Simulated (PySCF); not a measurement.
A geometry optimisation, step by step.

Trifluoroethylene, C2HF3.
Bonds: F1–C2, C2–C3 (double), C3–F4, C3–F5. Hydrogens: H6 on C2.

Computed by this run: PBE0-D3(BJ)/def2-TZVP geometry optimisation, gas phase (PySCF 2.14.0); density fitting, grid level 2; the optimiser is geomeTRIC in internal coordinates, started from a GFN2-xTB structure with every atom displaced at random (about 0.01 Å). The frame can shift and turn from step to step; on so coarse a grid that alone can change the energy by a few meV, and forces under 0.02 eV/Å are noise.

Step 0: E = -10233.6865 eV, largest atomic force 1.668 eV/Å
```
atom  x, y, z in Å  |  force x, y, z in eV/Å
F1      1.515    0.938    0.158   -0.350   0.225  -0.028
C2      0.681   -0.097    0.051   -0.682   0.113  -0.064
C3     -0.645    0.032   -0.065    1.575  -0.532   0.135
F4     -1.280    1.161   -0.087   -0.433   0.288  -0.033
F5     -1.431   -1.021   -0.168   -0.024   0.333   0.012
H6      1.184   -1.042    0.067   -0.087  -0.428  -0.021
```

Step 1: E = -10233.4107 eV, largest atomic force 2.496 eV/Å
```
atom  x, y, z in Å  |  force x, y, z in eV/Å
F1     -0.270    0.590   -1.588   -0.558  -0.044  -0.594
C2     -0.106   -0.302   -0.620    1.517  -0.211  -1.044
C3      0.172    0.181    0.567   -2.180  -0.058   1.214
F4     -0.244    1.381    0.895    0.819   0.537   0.256
F5      0.342   -0.568    1.625    0.560  -0.143   0.249
H6      0.132   -1.312   -0.921   -0.159  -0.080  -0.081
```

Step 2: E = -10233.5061 eV, largest atomic force 2.178 eV/Å
```
atom  x, y, z in Å  |  force x, y, z in eV/Å
F1     -0.287    0.546   -1.651   -0.402   0.024  -0.121
C2     -0.103   -0.289   -0.632    1.364   0.119  -0.613
C3      0.155    0.199    0.570   -2.019  -0.094   0.810
F4     -0.218    1.394    0.966    0.665   0.301  -0.240
F5      0.330   -0.577    1.611    0.550  -0.257   0.125
H6      0.149   -1.303   -0.907   -0.158  -0.093   0.039
```

Step 3: E = -10233.6709 eV, largest atomic force 0.811 eV/Å
```
atom  x, y, z in Å  |  force x, y, z in eV/Å
F1     -0.307    0.569   -1.619   -0.262  -0.043  -0.338
C2     -0.077   -0.294   -0.635    0.778   0.052  -0.158
C3      0.078    0.176    0.585   -0.692  -0.102   0.410
F4     -0.181    1.417    0.919    0.274  -0.113   0.147
F5      0.340   -0.589    1.621    0.096   0.203  -0.032
H6      0.173   -1.308   -0.913   -0.193   0.004  -0.030
```

Step 4: E = -10233.6938 eV, largest atomic force 0.671 eV/Å
```
atom  x, y, z in Å  |  force x, y, z in eV/Å
F1     -0.345    0.550   -1.643    0.083   0.042   0.127
C2     -0.018   -0.263   -0.640    0.119  -0.625  -0.213
C3      0.071    0.167    0.601   -0.390   0.153  -0.277
F4     -0.170    1.412    0.909    0.099   0.192   0.548
F5      0.322   -0.602    1.635    0.096   0.255  -0.118
H6      0.165   -1.294   -0.904   -0.007  -0.017  -0.067
```

Step 5: E = -10233.7058 eV, largest atomic force 0.572 eV/Å
```
atom  x, y, z in Å  |  force x, y, z in eV/Å
F1     -0.338    0.555   -1.628    0.092  -0.117  -0.307
C2      0.006   -0.285   -0.651   -0.354   0.419   0.161
C3      0.044    0.182    0.584    0.161  -0.315   0.138
F4     -0.170    1.416    0.947   -0.056   0.114  -0.128
F5      0.329   -0.575    1.614    0.084  -0.133   0.171
H6      0.154   -1.322   -0.909    0.073   0.031  -0.035
```

Step 6: E = -10233.7159 eV, largest atomic force 0.186 eV/Å
```
atom  x, y, z in Å  |  force x, y, z in eV/Å
F1     -0.305    0.534   -1.675   -0.098  -0.012   0.158
C2     -0.040   -0.273   -0.646    0.140   0.075   0.009
C3      0.034    0.182    0.594    0.065  -0.020  -0.137
F4     -0.174    1.416    0.972   -0.019   0.052  -0.080
F5      0.358   -0.583    1.609   -0.078  -0.071   0.021
H6      0.152   -1.305   -0.896   -0.010  -0.024   0.028
```

Step 7: E = -10233.7213 eV, largest atomic force 0.077 eV/Å
```
atom  x, y, z in Å  |  force x, y, z in eV/Å
F1     -0.329    0.539   -1.657    0.004   0.003   0.031
C2     -0.026   -0.273   -0.645    0.038  -0.049  -0.045
C3      0.046    0.179    0.593   -0.034   0.018  -0.007
F4     -0.165    1.418    0.953   -0.004   0.004   0.027
F5      0.336   -0.589    1.617    0.015   0.029  -0.011
H6      0.165   -1.304   -0.901   -0.020  -0.005   0.006
```

Step 8: E = -10233.7215 eV, largest atomic force under 0.02 eV/Å
```
atom  x, y, z in Å  |  force x, y, z in eV/Å
F1     -0.326    0.542   -1.655   -0.002  -0.012  -0.002
C2     -0.023   -0.274   -0.646   -0.002   0.005  -0.002
C3      0.044    0.179    0.592    0.004  -0.009  -0.001
F4     -0.169    1.418    0.953   -0.004   0.008   0.002
F5      0.339   -0.586    1.616    0.002   0.007   0.003
H6      0.160   -1.307   -0.902    0.001   0.001   0.000
```

**Question.** Summarise the path.

**Answer.** The energy falls by 0.81 kcal/mol from step 0 to step 8; nine tenths of that is first reached at step 7. It rises by more than 0.2 meV at step 1. The largest force goes from 1.668 to under 0.02 eV/Å. Among the bonds C2=C3 changes most, from 1.338 to 1.320 Å; the atoms move by 0.028 Å rms after alignment.

**Question.** Follow the three bonds and two angles with the largest change from start to end.

**Answer.** 
```json
{"step": "0", "E above end (kcal/mol)": "0.81", "largest force (eV/Å)": "1.668", "C2=C3 (Å)": "1.338", "C3–F4 (Å)": "1.296", "C2–H6 (Å)": "1.071", "F1–C2–H6 (°)": "112.9", "F1–C2–C3 (°)": "123.5"}
{"step": "1", "E above end (kcal/mol)": "7.17", "largest force (eV/Å)": "2.496", "C2=C3 (Å)": "1.312", "C3–F4 (Å)": "1.312", "C2–H6 (Å)": "1.080", "F1–C2–H6 (°)": "116.9", "F1–C2–C3 (°)": "116.0"}
{"step": "2", "E above end (kcal/mol)": "4.97", "largest force (eV/Å)": "2.178", "C2=C3 (Å)": "1.323", "C3–F4 (Å)": "1.314", "C2–H6 (Å)": "1.080", "F1–C2–H6 (°)": "115.3", "F1–C2–C3 (°)": "119.4"}
{"step": "3", "E above end (kcal/mol)": "1.17", "largest force (eV/Å)": "0.811", "C2=C3 (Å)": "1.317", "C3–F4 (Å)": "1.311", "C2–H6 (Å)": "1.081", "F1–C2–H6 (°)": "117.3", "F1–C2–C3 (°)": "118.3"}
{"step": "4", "E above end (kcal/mol)": "0.64", "largest force (eV/Å)": "0.671", "C2=C3 (Å)": "1.316", "C3–F4 (Å)": "1.305", "C2–H6 (Å)": "1.079", "F1–C2–H6 (°)": "116.1", "F1–C2–C3 (°)": "121.8"}
{"step": "5", "E above end (kcal/mol)": "0.36", "largest force (eV/Å)": "0.572", "C2=C3 (Å)": "1.321", "C3–F4 (Å)": "1.304", "C2–H6 (Å)": "1.079", "F1–C2–H6 (°)": "117.7", "F1–C2–C3 (°)": "118.0"}
{"step": "6", "E above end (kcal/mol)": "0.13", "largest force (eV/Å)": "0.186", "C2=C3 (Å)": "1.323", "C3–F4 (Å)": "1.307", "C2–H6 (Å)": "1.079", "F1–C2–H6 (°)": "115.8", "F1–C2–C3 (°)": "121.7"}
{"step": "7", "E above end (kcal/mol)": "0.01", "largest force (eV/Å)": "0.077", "C2=C3 (Å)": "1.320", "C3–F4 (Å)": "1.308", "C2–H6 (Å)": "1.080", "F1–C2–H6 (°)": "116.3", "F1–C2–C3 (°)": "121.1"}
{"step": "8", "E above end (kcal/mol)": "0.00", "largest force (eV/Å)": "under 0.02", "C2=C3 (Å)": "1.320", "C3–F4 (Å)": "1.308", "C2–H6 (Å)": "1.080", "F1–C2–H6 (°)": "116.4", "F1–C2–C3 (°)": "120.8"}
```

The cost below is that of the whole optimisation. Time: 50 s; peak memory 0.63 GiB. Hardware: one thread, Intel Xeon 6975P-C (x86_64), on a shared host.
